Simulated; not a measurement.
Two isomers of C3H2O: A = `O=c1cc1`, B = `C=C=C=O`.

Computed with an electronic-structure code on PBE0-D4/def2-TZVP structures; ΔE is electronic, products minus reactants. CBS: MP2 limit from def2 TZ/QZ plus the TZ coupled-cluster correction, frozen cores. This one scheme is used for every species. DFT in def2-TZVPP.

A:

```xyz
6

O    -0.9911   -1.3338   -1.1946
C    -0.4117   -0.5541   -0.4962
C    -0.3768    0.4114    0.5497
C     0.7705    0.1186   -0.0750
H    -0.8203    1.0173    1.3297
H     1.8294    0.3407   -0.1136
```

B:

```xyz
6

C     0.816   -0.495    0.461
C    -0.274    0.202    0.214
C    -1.135    0.691   -0.614
O    -1.994    1.201   -1.211
H     1.406   -0.962   -0.327
H     1.181   -0.637    1.477
```

**Question.** Which isomer does CCSD(T)/CBS put lower? Give the gap. (Best estimate.)

**Answer.** The program gave: B, by 28.7 kJ/mol.

**Question.** Give E(B) − E(A) in kJ/mol with CCSD/def2-TZVPP, PBE-D4, CCSD(T)/def2-TZVPP, ωB97M-V, MP2/def2-TZVPP, B2PLYP, PBE0-D4. (Best estimate.)

**Answer.** The program gave: CCSD/def2-TZVPP -24.4, PBE-D4 -36.6, CCSD(T)/def2-TZVPP -32.5, ωB97M-V -20.4, MP2/def2-TZVPP -26.4, B2PLYP -39.6, PBE0-D4 -18.1. None reverses the order clearly.

**Question.** Does the order hold for the free energy at 298.15 K (harmonic terms from PBE0-D4)? (An estimate is asked.)

**Answer.** The program gave: Yes: G(B) − G(A) = -33.3 kJ/mol.

Largest T1 diagnostic: 0.018.

Leaving LDA and LC-ωPBE aside and taking each functional with its dispersion term where it has one, the values, not all of them listed here, spread over 50.5 kJ/mol, from BLYP-D4 to ωB97X-V. LDA lies +12.4 kJ/mol from PBE without D4. At CCSD(T), def2-SVP lies −4.1 kJ/mol from the extrapolated value and def2-TZVPP −3.8 kJ/mol.

Wall times of runs on species here (6 atoms): BLYP-D4/def2-TZVPP single point (2 runs), 0.55 to 0.95 s each; CCSD(T)/def2-SVP single point (2 runs), 0.6 to 1.4 s each; PBE0-D4/def2-TZVPP single point (2 runs), 0.8 to 1.2 s each; B97M-V/def2-TZVPP single point (2 runs), 1.7 to 3.5 s each; PBE0-D4/def2-TZVP relaxation (2 runs), 5.5 to 12 s each; PBE0-D4/def2-TZVP vibrational analysis (2 runs), 19 to 38 s each. They ran on 2 to 4 threads of AMD EPYC 7R32 or Intel Xeon Platinum 8488C. The hosts were shared with other jobs. The program was a development build.
